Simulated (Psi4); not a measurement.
**MgO (magnesium oxide): HF/def2-SVP (Cholesky decomposition, cholesky tolerance 1e-05, sweep point 7)**

What is the vertical electron affinity of MgO (magnesium oxide) at HF/def2-SVP (Cholesky decomposition, cholesky tolerance 1e-05, sweep point 7)? 

The calculation is run with Psi4 1.11.

### 1 The system as given

MgO has 2 atoms, charge 0, and is taken as a singlet. SMILES: `[O]=[Mg]`. Geometry: a GFN2-xTB relaxation, a rough one for these elements and not checked as a minimum.

Bond lengths: O1–Mg2 1.642 Å.

### 2 A single-point energy at HF/def2-SVP (Cholesky decomposition, cholesky tolerance 1e-05, sweep point 7)

The input, input.in:

```
memory 1600 MB

molecule {
  O      0.000000     0.000000     0.000000
  Mg     0.000000     0.000000     1.641970
  symmetry c1
}

set {
  puream true
  scf_type cd
  cholesky_tolerance 1e-05
}

energy("hf/def2-SVP")
```

Run with:

```console
$ psi4 -n 1 input.in input.out
```

input.out:

```text
Psi4 1.11 release

   => Loading Basis Set <=

    Name: DEF2-SVP
    Role: ORBITAL
    Keyword: BASIS

         ---------------------------------------------------------
                                   SCF
                              RHF Reference
                        1 Threads,   1525 MiB Core
         ---------------------------------------------------------

  ==> Geometry <==

    Molecular point group: c1
    Full point group: C_inf_v

    Geometry (in Angstrom), charge = 0, multiplicity = 1:

       Center              X                  Y                   Z               Mass
    ------------   -----------------  -----------------  -----------------  -----------------
         O            0.000000000000     0.000000000000    -0.985061579442    15.994914619570
         MG           0.000000000000     0.000000000000     0.656908420558    23.985041697000

  Running in c1 symmetry.

  Rotational constants: A = ************  B =      0.65161  C =      0.65161 [cm^-1]
  Rotational constants: A = ************  B =  19534.69679  C =  19534.69679 [MHz]
  Nuclear repulsion =   30.939062360652148

  Charge       = 0
  Multiplicity = 1
  Electrons    = 20
  Nalpha       = 10
  Nbeta        = 10

  ==> Algorithm <==

  SCF Algorithm Type is CD.
  DIIS enabled.
  MOM disabled.
  Fractional occupation disabled.
  Guess Type is SAD.
  Energy threshold   = 1.00e-06
  Density threshold  = 1.00e-06
  Integral threshold = 1.00e-12

  ==> Primary Basis <==

  Basis Set: DEF2-SVP
    Blend: DEF2-SVP
    Number of shells: 14
    Number of basis functions: 32
    Number of Cartesian functions: 34
    Spherical Harmonics?: true
    Max angular momentum: 2

  ==> Integral Setup <==

  ==> CDJK: Cholesky-decomposed J/K Matrices <==

    J tasked:                     Yes
    K tasked:                     Yes
    wK tasked:                     No
    Integrals threads:              1
    Memory [MiB]:                1144
    Algorithm:                   Core
    Integral Cache:              NONE
    Schwarz Cutoff:             1E-12
    Cholesky tolerance:      1.00E-05
    No. Cholesky vectors:         183

  Minimum eigenvalue in the overlap matrix is 2.9543622988E-02.
  Reciprocal condition number of the overlap matrix is 9.6806034858E-03.
    Using symmetric orthogonalization.

  ==> Pre-Iterations <==

  SCF Guess: Superposition of Atomic Densities via on-the-fly atomic UHF (no occupation information).

   -------------------------
    Irrep   Nso     Nmo
   -------------------------
     A         32      32
   -------------------------
    Total      32      32
   -------------------------

  ==> Iterations <==

                        Total Energy        Delta E     RMS |[F,P]|

   @RHF iter SAD:  -273.29916247941514   -2.73299e+02   0.00000e+00
   @RHF iter   1:  -273.84483241744397   -5.45670e-01   2.52835e-02 ADIIS/DIIS
   @RHF iter   2:  -270.55311537052876    3.29172e+00   6.85595e-02 ADIIS/DIIS
   @RHF iter   3:  -274.15625969989730   -3.60314e+00   1.01198e-02 ADIIS/DIIS
   @RHF iter   4:  -274.19490300568305   -3.86433e-02   2.00613e-03 ADIIS/DIIS
   @RHF iter   5:  -274.19705463946337   -2.15163e-03   5.39673e-04 ADIIS/DIIS
   @RHF iter   6:  -274.19750780125457   -4.53162e-04   3.57310e-04 ADIIS/DIIS
   @RHF iter   7:  -274.19779804514019   -2.90244e-04   2.56735e-04 ADIIS/DIIS
   @RHF iter   8:  -274.19795073071498   -1.52686e-04   8.44511e-05 DIIS
   @RHF iter   9:  -274.19795735826534   -6.62755e-06   1.03591e-05 DIIS
   @RHF iter  10:  -274.19795746355567   -1.05290e-07   1.14737e-06 DIIS
   @RHF iter  11:  -274.19795746640148   -2.84581e-09   3.89667e-07 DIIS
  Energy and wave function converged.

  ==> Post-Iterations <==

    Orbital Energies [Eh]
    ---------------------

    Doubly Occupied:

       1A    -49.049696     2A    -20.424552     3A     -3.800808
       4A     -2.320130     5A     -2.318032     6A     -2.318032
       7A     -1.061102     8A     -0.347538     9A     -0.347537
      10A     -0.325951

    Virtual:

      11A     -0.049634    12A      0.061514    13A      0.061515
      14A      0.124706    15A      0.159434    16A      0.255763
      17A      0.255764    18A      0.323507    19A      0.323508
      20A      0.332729    21A      0.425195    22A      0.425195
      23A      0.613691    24A      1.470657    25A      1.513486
      26A      1.513486    27A      1.752633    28A      3.138397
      29A      3.138397    30A      3.138451    31A      3.145586
      32A      3.145586

    Final Occupation by Irrep:
              A
    DOCC [    10 ]
    NA   [    10 ]
    NB   [    10 ]

  @RHF Final Energy:  -274.19795746640148

   => Energetics <=

    Nuclear Repulsion Energy =             30.9390623606521480
    One-Electron Energy =                -445.6473342494262511
    Two-Electron Energy =                 140.5103144223726019
    Total Energy =                       -274.1979574664014763

Computation Completed

Properties will be evaluated at   0.000000,   0.000000,   0.000000 [a0]

Properties computed using the SCF density matrix

 Multipole Moments:

 ------------------------------------------------------------------------------------
     Multipole            Electronic (a.u.)      Nuclear  (a.u.)        Total (a.u.)
 ------------------------------------------------------------------------------------

 L = 1.  Multiply by 2.5417464519 to convert [e a0] to [Debye]
 Dipole X            :          0.0000000            0.0000000            0.0000000
 Dipole Y            :          0.0000000            0.0000000            0.0000000
 Dipole Z            :          3.5733366            0.0045512            3.5778879
 Magnitude           :                                                    3.5778879

 ------------------------------------------------------------------------------------

	total time  =          1 seconds =       0.02 minutes

    Psi4 run time: 0:00:00.84
```

Run time: 2.7 s. Hardware: 1 thread of Intel Xeon Platinum 8488C (Sapphire Rapids), shared host; peak memory 0.19 GiB.

### 3 The doublet anion at the same level

The input, input.inp:

```
memory 1600 mb

molecule system {
  -1 2
  O      0.000000     0.000000     0.000000
  Mg     0.000000     0.000000     1.641970
  symmetry c1
}

set {
  reference uhf
  puream true
  scf_type cd
  cholesky_tolerance 1e-05
  maxiter 150
}

energy("scf/def2-SVP")
```

Run with:

```console
$ psi4 -i input.inp -o input.out -n 1
```

input.out:

```text
Psi4 1.11 release

   => Loading Basis Set <=

    Name: DEF2-SVP
    Role: ORBITAL
    Keyword: BASIS

         ---------------------------------------------------------
                                   SCF
                              UHF Reference
                        1 Threads,   1525 MiB Core
         ---------------------------------------------------------

  ==> Geometry <==

    Molecular point group: c1
    Full point group: C_inf_v

    Geometry (in Angstrom), charge = -1, multiplicity = 2:

       Center              X                  Y                   Z               Mass
    ------------   -----------------  -----------------  -----------------  -----------------
         O            0.000000000000     0.000000000000    -0.985061579442    15.994914619570
         MG           0.000000000000     0.000000000000     0.656908420558    23.985041697000

  Running in c1 symmetry.

  Rotational constants: A = ************  B =      0.65161  C =      0.65161 [cm^-1]
  Rotational constants: A = ************  B =  19534.69679  C =  19534.69679 [MHz]
  Nuclear repulsion =   30.939062360652148

  Charge       = -1
  Multiplicity = 2
  Electrons    = 21
  Nalpha       = 11
  Nbeta        = 10

  ==> Algorithm <==

  SCF Algorithm Type is CD.
  DIIS enabled.
  MOM disabled.
  Fractional occupation disabled.
  Guess Type is SAD.
  Energy threshold   = 1.00e-06
  Density threshold  = 1.00e-06
  Integral threshold = 1.00e-12

  ==> Primary Basis <==

  Basis Set: DEF2-SVP
    Blend: DEF2-SVP
    Number of shells: 14
    Number of basis functions: 32
    Number of Cartesian functions: 34
    Spherical Harmonics?: true
    Max angular momentum: 2

  ==> Integral Setup <==

  ==> CDJK: Cholesky-decomposed J/K Matrices <==

    J tasked:                     Yes
    K tasked:                     Yes
    wK tasked:                     No
    Integrals threads:              1
    Memory [MiB]:                1144
    Algorithm:                   Core
    Integral Cache:              NONE
    Schwarz Cutoff:             1E-12
    Cholesky tolerance:      1.00E-05
    No. Cholesky vectors:         183

  Minimum eigenvalue in the overlap matrix is 2.9543622988E-02.
  Reciprocal condition number of the overlap matrix is 9.6806034858E-03.
    Using symmetric orthogonalization.

  ==> Pre-Iterations <==

  SCF Guess: Superposition of Atomic Densities via on-the-fly atomic UHF (no occupation information).

   -------------------------
    Irrep   Nso     Nmo
   -------------------------
     A         32      32
   -------------------------
    Total      32      32
   -------------------------

  ==> Iterations <==

                        Total Energy        Delta E     RMS |[F,P]|

   @UHF iter SAD:  -273.29916247941514   -2.73299e+02   0.00000e+00
   @UHF iter   1:  -273.90584830970397   -6.06686e-01   2.57355e-02 ADIIS/DIIS
   @UHF iter   2:  -271.48285678289847    2.42299e+00   6.40053e-02 ADIIS/DIIS
   @UHF iter   3:  -274.23400099422963   -2.75114e+00   7.63345e-03 ADIIS/DIIS
   @UHF iter   4:  -274.25855502135425   -2.45540e-02   1.50194e-03 ADIIS/DIIS
   @UHF iter   5:  -274.26093312396102   -2.37810e-03   2.82104e-04 ADIIS/DIIS
   @UHF iter   6:  -274.26122103897484   -2.87915e-04   1.03293e-04 ADIIS/DIIS
   @UHF iter   7:  -274.26124196952009   -2.09305e-05   5.15413e-05 DIIS
   @UHF iter   8:  -274.26125221046982   -1.02409e-05   4.58675e-05 DIIS
   @UHF iter   9:  -274.26127648089636   -2.42704e-05   4.09938e-05 DIIS
   @UHF iter  10:  -274.26131479295458   -3.83121e-05   4.21797e-05 DIIS
   @UHF iter  11:  -274.26135433942363   -3.95465e-05   4.00400e-05 DIIS
   @UHF iter  12:  -274.26141555455467   -6.12151e-05   4.94735e-05 DIIS
   @UHF iter  13:  -274.26141260044432    2.95411e-06   5.18725e-05 DIIS
   @UHF iter  14:  -274.26142023318664   -7.63274e-06   2.23120e-05 DIIS
   @UHF iter  15:  -274.26142065578256   -4.22596e-07   1.30412e-06 DIIS
   @UHF iter  16:  -274.26142065140675    4.37581e-09   3.43011e-06 DIIS
   @UHF iter  17:  -274.26142066241096   -1.10042e-08   5.51443e-07 DIIS
  Energy and wave function converged.

  ==> Post-Iterations <==

   @Spin Contamination Metric:   8.042312673E-02
   @S^2 Expected:                7.500000000E-01
   @S^2 Observed:                8.304231267E-01
   @S   Expected:                5.000000000E-01
   @S   Observed:                5.000000000E-01

    Orbital Energies [Eh]
    ---------------------

    Alpha Occupied:

       1A    -48.775455     2A    -20.189256     3A     -3.535342
       4A     -2.057384     5A     -2.053574     6A     -2.053574
       7A     -0.822536     8A     -0.174684     9A     -0.082680
      10A     -0.082677    11A     -0.075786

    Alpha Virtual:

      12A      0.236137    13A      0.236138    14A      0.278125
      15A      0.336304    16A      0.438717    17A      0.438718
      18A      0.509283    19A      0.513877    20A      0.513878
      21A      0.643649    22A      0.643649    23A      0.828993
      24A      1.663475    25A      1.741435    26A      1.741436
      27A      1.967966    28A      3.367334    29A      3.367334
      30A      3.368277    31A      3.377902    32A      3.377902

    Beta Occupied:

       1A    -48.772048     2A    -20.202396     3A     -3.528289
       4A     -2.049416     5A     -2.049416     6A     -2.049152
       7A     -0.864309     8A     -0.163258     9A     -0.150935
      10A     -0.150934

    Beta Virtual:

      11A      0.179566    12A      0.274243    13A      0.274243
      14A      0.323932    15A      0.386340    16A      0.465091
      17A      0.465092    18A      0.533655    19A      0.533655
      20A      0.538104    21A      0.658873    22A      0.658873
      23A      0.851773    24A      1.660463    25A      1.709537
      26A      1.709538    27A      1.963962    28A      3.340727
      29A      3.340727    30A      3.350302    31A      3.350302
      32A      3.356451

    Final Occupation by Irrep:
              A
    DOCC [    10 ]
    SOCC [     1 ]
    NA   [    11 ]
    NB   [    10 ]

  @UHF Final Energy:  -274.26142066241096

   => Energetics <=

    Nuclear Repulsion Energy =             30.9390623606521480
    One-Electron Energy =                -450.5176979753592832
    Two-Electron Energy =                 145.3172149522961831
    Total Energy =                       -274.2614206624109556

  UHF NO Occupations:
  HONO-2 :    9  A 1.9799567
  HONO-1 :   10  A 1.9799545
  HONO-0 :   11  A 1.0000000
  LUNO+0 :   12  A 0.0200455
  LUNO+1 :   13  A 0.0200433
  LUNO+2 :   14  A 0.0004350
  LUNO+3 :   15  A 0.0000871

Computation Completed

Properties will be evaluated at   0.000000,   0.000000,   0.000000 [a0]

Properties computed using the SCF density matrix

 Multipole Moments:

 ------------------------------------------------------------------------------------
     Multipole            Electronic (a.u.)      Nuclear  (a.u.)        Total (a.u.)
 ------------------------------------------------------------------------------------

 L = 1.  Multiply by 2.5417464519 to convert [e a0] to [Debye]
 Dipole X            :         -0.0000000            0.0000000           -0.0000000
 Dipole Y            :         -0.0000000            0.0000000           -0.0000000
 Dipole Z            :          1.1950419            0.0045512            1.1995931
 Magnitude           :                                                    1.1995931

 ------------------------------------------------------------------------------------

	total time  =          1 seconds =       0.02 minutes

    Psi4 run time: 0:00:00.94
```

It took 2.7 s on 1 thread of Intel Xeon Platinum 8488C (Sapphire Rapids), shared host; peak memory 0.19 GiB.

### 4 What came out

Level: HF/def2-SVP (Cholesky decomposition, cholesky tolerance 1e-05, sweep point 7).

| quantity | value |
| --- | --- |
| singlet MgO: total energy | -274.19796 Eh |
| singlet MgO: dipole moment | 9.09 D |
| singlet MgO: HOMO energy | -8.87 eV |
| singlet MgO: LUMO energy | -1.35 eV |
| singlet MgO: HOMO–LUMO gap | 7.52 eV |
| doublet anion: total energy | -274.26142 Eh |
| doublet anion: HOMO energy (highest over α and β) | -2.06 eV |
| doublet anion: LUMO energy (lowest over α and β) | 4.89 eV |
| doublet anion: ⟨S²⟩ | 0.830 |
| vertical electron affinity (to the doublet anion) | 1.727 eV |

What this shows: At fixed nuclei the extra electron is bound by 1.73 eV (167 kJ/mol). 
